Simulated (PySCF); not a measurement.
Molecule: SMILES C#[C][AlH2], C$_{2}$H$_{3}$Al.

Mapped SMILES: `[CH:1]#[C:2][AlH2:3]`. Each H is labelled by its parent atom.

Spin–spin couplings on one PBE0-D3(BJ)/def2-SVP geometry, PySCF 2.14, gas phase, non-relativistic, equivalent pairs averaged; isotopes ²⁷Al, ¹H, ¹³C; functional B3LYP.

Problem. How do the couplings (Hz) change with the basis set? Times are CPU seconds on shared hosts with different chips, so compare them loosely. Far from the basis limit: pcJ-0, 6-31G*, def2-TZVP, cc-pVTZ.

Solution. 
```
    basis set  functions  ¹J(Al3,H(Al3))  ¹J(C1,H(C1))  ¹J(C2,Al3)  ¹J(C1,C2)  ²J(H(Al3),H(Al3))  ²J(C2,H(C1))  ²J(C2,H(Al3))  core-s
        pcJ-0         52           333.2         244.8       135.2      131.7               41.0          27.1           20.7     2.1
       6-31G*         52           262.2         226.4       117.2      136.5               37.7          26.1           20.5     2.3
        pcJ-1        115           342.7         255.8       143.8      148.7               44.6          41.8           25.3     5.1
    def2-TZVP        117           263.6         240.7       118.7      139.9               37.0          41.3           24.2     5.3
      cc-pVTZ        136           255.4         236.9       126.3      240.0               36.3          43.9           22.9     6.2
aug-cc-pVTZ-J        220           343.8         261.1       141.8      138.7               47.3          44.2           26.6      13
        pcJ-2        228           347.5         258.1       142.5      138.1               46.4          43.9           26.1      14
```

The Fermi-contact term samples the wavefunction at the nucleus, which is why sets with added tight s functions (names with J) are made for couplings.

Hardware used for the timed runs behind this: one thread of Arm Neoverse V2 (where recorded). Some machines were shared with other jobs.
